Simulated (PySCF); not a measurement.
## Magnetisability: SMILES [H]/P=C(/C)CC, C$_{4}$H$_{9}$P

Geometry (Å), atoms numbered from 1 in this order:
```xyz
14

C    -1.290   -1.124   -0.308
C    -0.797    0.138    0.390
C     0.528    0.676   -0.083
C     1.254   -0.040   -1.174
P     1.230    2.061    0.572
H    -2.261   -1.404    0.094
H    -0.607   -1.955   -0.149
H    -1.402   -0.965   -1.377
H    -1.552    0.923    0.270
H    -0.727   -0.059    1.466
H     0.661   -0.050   -2.090
H     1.448   -1.076   -0.896
H     2.204    0.449   -1.382
H     0.209    2.333    1.498
```

Level of theory: PySCF 2.14.0, GIAO B3LYP/pcSseg-1 magnetisability, rotational g tensor and spin-rotation constants, non-relativistic, gas phase. Geometry: GFN2-xTB, dihedral held. The dihedral C1–C2–C3–C4 is held at 0°.

(1) How diamagnetic is it, and how anisotropic?

(2) Split it along the inertial axes a, b, c into diamagnetic and paramagnetic parts about the centre of mass, with the quadrupole moment.

(3) And the rotational g tensor?

## Answers

(1) Isotropic -957 × 10⁻³⁰ J/T², or -57.7 × 10⁻⁶ cm³/mol; principal values -1060, -952, -860 × 10⁻³⁰ J/T², anisotropy 173 × 10⁻³⁰ J/T² (root of half the summed squared differences of the principal values). The susceptibility is in cgs units.

(2) 
| axis | χ (10⁻⁶ cm³/mol) | diamagnetic (10⁻⁶ cm³/mol) | paramagnetic (10⁻⁶ cm³/mol) | summed x² of all electrons (Å²) | quadrupole Θ (D Å) |
| --- | --- | --- | --- | --- | --- |
| a | -57.1 | -270.6 | 213.5 | 125.2 | -3.80 |
| b | -52.0 | -586.9 | 534.9 | 50.6 | +3.44 |
| c | -63.8 | -745.6 | 681.8 | 13.2 | +0.36 |

Anisotropies 2χaa − χbb − χcc = +1.6 and 2χbb − χaa − χcc = +16.9 × 10⁻⁶ cm³/mol. Θ is traceless in Buckingham's convention.

(3) 
| axis | rotational constant (GHz) | g | nuclear part | electronic part |
| --- | --- | --- | --- | --- |
| a | 7.3014 | -0.0467 | 0.6857 | -0.7324 |
| b | 2.4016 | -0.0259 | 0.5776 | -0.6035 |
| c | 1.8698 | -0.0082 | 0.5907 | -0.5989 |

Asymmetric top; isotopes 12C, 1H, 31P; no vibrational averaging.

Timing: the PySCF run behind this (14 atoms in its input) needed 14 s of wall time on one thread of Arm Neoverse V1, with a peak memory of 0.71 GiB. The host was shared with other jobs, which can slow a run.
